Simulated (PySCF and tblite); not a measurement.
Values are calculated unless marked as measured or tabulated.
1,3-Pentadiene, (E)-, C₅H₈, numbered as in [CH2:1]=[CH:2]/[CH:3]=[CH:4]/[CH3:5].

Level: TPSS-D3(BJ)/def2-TZVP//PBE0-D3(BJ)/def2-SVP, thermal terms from GFN2-xTB, symmetry numbers and mirror pairs counted. Conformers within 3 kcal/mol (GFN2-xTB free energy) were kept, 3 at most. Codes: tblite and PySCF.

Torsions listed: C1–C2–C3–C4. Of a mirror pair one member is shown.

| conformer | shape | symmetry | dipole D |
| --- | --- | --- | --- |
| 1 | 29° | C1 (pair) | 0.56 |
| 2 | 180° | Cs | 0.68 |

Q: Which of these conformers is the most populated at 298.15 K, and with what share?

A: Conformer 2, about 99 %.

Q: Give the DFT energies and free energies relative to the lowest, and all weights.

A: 
```
conformer  shape  E(DFT) kcal/mol  G(298.15 K) kcal/mol  weight %
        1    29°             3.59                  2.96       0.7
        2   180°             0.00                  0.00      99.3
```

Q: How does its share change from 220 K to 380 K?

A: From 100 % to 98 %; the mixing entropy goes from 0.01 to 0.25 cal/(mol K).

Timing: the calculation behind this (13 atoms in its input) took 2.2 min on one thread of Arm Neoverse V1. The host was shared, so the time is rough.
